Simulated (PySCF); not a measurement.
# Telling isomers of C₅H₈ apart by NMR

- NMR shieldings at PBE0/pcSseg-1/GIAO
- J: B3LYP/pcJ-1 (spin–dipole term left out of most H,H and C,H couplings)
- GFN2-xTB structure
- code: PySCF 2.14
- equivalent nuclei averaged, no solvent, relativity neglected, a single conformation

Scale: TMS for ¹H, ¹³C (reference shieldings calculated alike). Multiplet labels drop J under 1 Hz and among equivalent protons, and merge close values. Unscaled 3J(H,H) run several per cent high. Shifts are as computed. Against solution values, carbons near 30 ppm lie about +3 ppm off and those near 130 ppm about +5 ppm. Of 1211 compounds with measured shifts, 218 miss one by over three times the rms of a fit or turn the order of signals round; such compounds aren't used in these exercises. Across acyclic CH2–CH2 and CH–CH2 bonds, 3J(H,H) assumes equally populated rotamers.

(1) Tabulate the signals of `C#CCCC`, `C#CC(C)C` and their relative energies.

(2) What is the quickest way to tell C#CCCC from C#CC(C)C?

Results:

(1) 
```tsv
SMILES	carbon types	δC	δH	E rel. (kcal/mol)
C#CCCC	1×C 1×CH 2×CH2 1×CH3	89.2, 74.2, 28.6, 23.6, 17.1	2.14 (td, 2H), 1.66 (sext, 2H), 1.34 (t, 1H), 1.00 (t, 3H)	0.3
C#CC(C)C	1×C 2×CH 2×CH3	94.6, 74.6, 25.4, 23.0	2.52 (sept of d, 1H), 1.47 (d, 1H), 1.23 (d, 6H)	0.0
```

Energies are electronic energies at PBE0/pcSseg-1 on these geometries, without zero-point or thermal terms, each for the one conformer computed, which needn't be the lowest.

(2) Count the carbon signals: 5 against 4. The first has an sp3 CH2 at 28.6 ppm, the second a propargylic sp3 CH at 23.0 ppm. Their most deshielded carbons lie at 89.2 and 94.6 ppm.

Wall-clock times with 13 atoms in the input: PBE0/pcSseg-1 NMR shielding (2 runs), 6.9 to 9.1 s each; B3LYP/pcJ-1 indirect spin-spin coupling (2 runs), 16 to 22 s each. They ran on one thread (processor not recorded). Each time covers all that its run computed.
